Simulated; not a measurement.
# One shape, several levels: doublet CHF+

Wanted: a comparison of 6 runs (U-r2SCAN/STO-3G, U-r2SCAN0/STO-3G, U-wB97M-V/STO-3G, UB3LYP/STO-3G, USVWN5/STO-3G, UCCSDTQ/STO-3G) of doublet CHF+. 

Program for the calculation: unnamed code.

55 further runs of the same task are left out: 6 that didn't finish, 49 set aside as unsound or not needed.

### Step 1. The molecule

CHF+: 3 atoms, total charge +1, spin state doublet. As SMILES of the parent species, `[CH]F`. Geometry: relaxed at GFN2-xTB. That shape belongs to the parent species and isn't relaxed for this state.

Bond lengths: C1–F2 1.316 Å, C1–H3 1.069 Å. Angles: F2–C1–H3 121.3°.

### Step 2. The energy at U-r2SCAN/STO-3G (run 1)

run.yaml

```yaml
basis:
  gaussian:
    orbitals: STO-3G
crystal:
  periodic: [false, false, false]
  atoms:
    - symbol: C
      position_ang: [-0.128130, -0.359190, -0.106370]
    - symbol: F
      position_ang: [0.969610, -0.011280, 0.530170]
    - symbol: H
      position_ang: [-0.841470, 0.370470, -0.423800]
total_charge: 1
magnetization:
  spin_polarized: true
  initial_magnetization: 1
hamiltonian:
  xc: r2scan
accuracy: high
```

The run is started by

```bash
$ dft run run.yaml --threads 1 --pin off --max-ram 2610MiB --events-out events.jsonl --progress --plain --runs-dir runs
```

Standard output:

```text
Warning: RAYON_NUM_THREADS=1 ignored (pool sized by the plan → 1); use --threads N
Functional definition: r2SCAN
  name "r2SCAN"
  parameter k0 = 0.174
  parameter k1 = 0.065
  parameter a1 = 4.9479
  exchange = r2scan_x(k0 = k0, k1 = k1, a1 = a1)
  correlation = r2scan_c
167 factors; integrals over basis functions are off by at most 2.4e-8 eV
mean field evaluation 1: about -3701.2918 eV, gradient 2.1e1 eV
mean field evaluation 2: about -3646.1755 eV, gradient 1.0e2 eV
mean field evaluation 4: about -3704.6017 eV, gradient 7.5e-1 eV
mean field evaluation 8: about -3704.5525 eV, gradient 2.0e-2 eV
mean field evaluation 16: about -3704.5525 eV, gradient 1.7e-6 eV
mean field -3704.55249535 eV, -136.1397931682 hartree, gradient 1.8e-8 eV, S^2 0.755162; 0 other end points of the search recorded, 0 dependent functions left out
reference -3704.55249575 eV, -136.1397931829 hartree; 8, 7 occupied and 3, 4 virtual orbitals, 167 factors
Total energy: -3704.55249575 eV, -136.1397931829 hartree
```

Wall time 2 s (1 thread of Arm Neoverse V1, shared host); peak memory 0.15 GiB.

### Step 3. A single-point energy at U-r2SCAN0/STO-3G (run 2)

job.yaml

```yaml
crystal:
  periodic: [false, false, false]
  atoms:
    - {symbol: C, position_ang: [-0.128130, -0.359190, -0.106370]}
    - {symbol: F, position_ang: [0.969610, -0.011280, 0.530170]}
    - {symbol: H, position_ang: [-0.841470, 0.370470, -0.423800]}
basis:
  gaussian:
    orbitals: STO-3G
magnetization:
  spin_polarized: true
  initial_magnetization: 1
accuracy: high
total_charge: 1
hamiltonian:
  xc: {name: r2SCAN0}
```

The run is started by

```bash
$ dft run job.yaml --threads 1 --pin off --max-ram 2610MiB --events-out events.jsonl --progress --plain --runs-dir runs
```

Standard output:

```text
Warning: RAYON_NUM_THREADS=1 ignored (pool sized by the plan → 1); use --threads N
Functional definition: r2SCAN0
  name "r2SCAN0"
  parameter a = 0.25
[... 3 set-up lines as earlier in the session ...]
  exchange = (1 - a)*r2scan_x(k0 = k0, k1 = k1, a1 = a1) + a*exact_x
[... 1 set-up line as earlier in the session ...]
167 factors; integrals over basis functions are off by at most 2.4e-8 eV
mean field evaluation 1: about -3700.4112 eV, gradient 2.2e1 eV
mean field evaluation 2: about -3671.3687 eV, gradient 8.4e1 eV
mean field evaluation 4: about -3704.1740 eV, gradient 4.5e-1 eV
mean field evaluation 8: about -3704.1523 eV, gradient 8.5e-2 eV
mean field evaluation 16: about -3704.1525 eV, gradient 1.3e-5 eV
mean field -3704.15245384 eV, -136.1250919139 hartree, gradient 1.2e-8 eV, S^2 0.757228; 0 other end points of the search recorded, 0 dependent functions left out
reference -3704.15245415 eV, -136.1250919252 hartree; 8, 7 occupied and 3, 4 virtual orbitals, 167 factors
Total energy: -3704.15245415 eV, -136.1250919252 hartree
```

It took 2.1 s on 1 thread of Arm Neoverse V1, shared host; peak memory 0.15 GiB.

Run 3 isn't shown in full; the table further down has it.

### Step 4. The energy at UB3LYP/STO-3G (run 4)

in.yaml

```yaml
crystal:
  periodic: [false, false, false]
  atoms:
    - symbol: C
      position_ang: [-0.128130, -0.359190, -0.106370]
    - symbol: F
      position_ang: [0.969610, -0.011280, 0.530170]
    - symbol: H
      position_ang: [-0.841470, 0.370470, -0.423800]
basis:
  gaussian: {orbitals: STO-3G}
total_charge: 1
magnetization: {spin_polarized: true, initial_magnetization: 1}
hamiltonian: {xc: {name: B3LYP}}
accuracy: high
```

The run is started by

```bash
$ dft run in.yaml --threads 1 --pin off --max-ram 2610MiB --events-out events.jsonl --progress --plain --runs-dir runs
```

Standard output:

```text
Warning: RAYON_NUM_THREADS=1 ignored (pool sized by the plan → 1); use --threads N
Functional definition: B3LYP
  name "B3LYP"
  parameter a0 = 0.2
  parameter ax = 0.72
  parameter ac = 0.81
  exchange = (1 - a0 - ax)*slater_x + ax*b88_x + a0*exact_x
  correlation = (1 - ac)*vwn_rpa_c + ac*lyp_c
167 factors; integrals over basis functions are off by at most 2.4e-8 eV
mean field evaluation 1: about -3701.6353 eV, gradient 2.2e1 eV
mean field evaluation 2: about -3657.4977 eV, gradient 9.8e1 eV
mean field evaluation 4: about -3705.4707 eV, gradient 6.0e-1 eV
mean field evaluation 8: about -3705.4464 eV, gradient 1.9e-2 eV
mean field evaluation 16: about -3705.4464 eV, gradient 3.9e-7 eV
mean field -3705.44641087 eV, -136.1726439576 hartree, gradient 6.5e-8 eV, S^2 0.753348; 0 other end points of the search recorded, 0 dependent functions left out
reference -3705.44642816 eV, -136.1726445931 hartree; 8, 7 occupied and 3, 4 virtual orbitals, 167 factors
Total energy: -3705.44642816 eV, -136.1726445931 hartree
```

Wall time 0.77 s (1 thread of Arm Neoverse V1, shared host); peak memory 0.095 GiB.

Run 5 isn't shown in full; the table further down has it.

### Step 5. The energy at UCCSDTQ/STO-3G (run 6)

job.yaml

```yaml
crystal:
  periodic: [false, false, false]
  atoms:
    - symbol: C
      position_ang: [-0.128130, -0.359190, -0.106370]
    - symbol: F
      position_ang: [0.969610, -0.011280, 0.530170]
    - symbol: H
      position_ang: [-0.841470, 0.370470, -0.423800]
basis:
  gaussian: {orbitals: STO-3G}
total_charge: 1
magnetization: {spin_polarized: true, initial_magnetization: 1}
correlation: {method: ccsdtq, frozen_orbitals: {C: 1, F: 1, H: 0}}
accuracy: high
scf: {omitted_lower_state_checks: [cluster_reference, increment]}
```

The run is started by

```bash
$ dft run job.yaml --threads 1 --pin off --max-ram 2610MiB --events-out events.jsonl --progress --plain --runs-dir runs
```

Standard output:

```text
Warning: RAYON_NUM_THREADS=1 ignored (pool sized by the plan → 1); use --threads N
[... 13 lines left out ...]
2 core orbitals not correlated: weight in the atoms' cores, before any rotation towards them, 1.000 or more for the frozen orbitals, at most 0.000 for the correlated occupied ones
[... 36 lines left out ...]
Total energy: -3693.22975630 eV, -135.7236901831 hartree
Checks for a lower state left out: cluster_reference, increment
```

Run time: 37 s. Hardware: 1 thread of Arm Neoverse V1, shared host; peak memory 0.43 GiB.

### Step 6. Overview of the runs

```csv
run,level,frozen core orbitals,energy (Eh),⟨S²⟩,wall time
1,U-r2SCAN/STO-3G,–,-136.139793,0.755,2 s
2,U-r2SCAN0/STO-3G,–,-136.125092,0.757,2.1 s
3,U-wB97M-V/STO-3G,–,-136.183326,0.754,9.6 s
4,UB3LYP/STO-3G,–,-136.172645,0.753,0.77 s
5,USVWN5/STO-3G,–,-135.163454,0.753,0.46 s
6,UCCSDTQ/STO-3G,2,-135.723690,0.765,37 s
```

### Step 7. Outcome

```
                                          quantity          value
                               run 6: total energy  -135.72369 Eh
run 6: correlation energy (2 core orbitals frozen)     -112.2 mEh
          run 6: ⟨S²⟩ of the reference determinant          0.765
                              run 6: T1 diagnostic          0.037
```

In words: Totals of different functionals can't be ranked against each other. In runs 1, 2, 3, 4, 5, 6 the basis is minimal, so the values are rough. All runs together took 52 s, the longest 37 s.
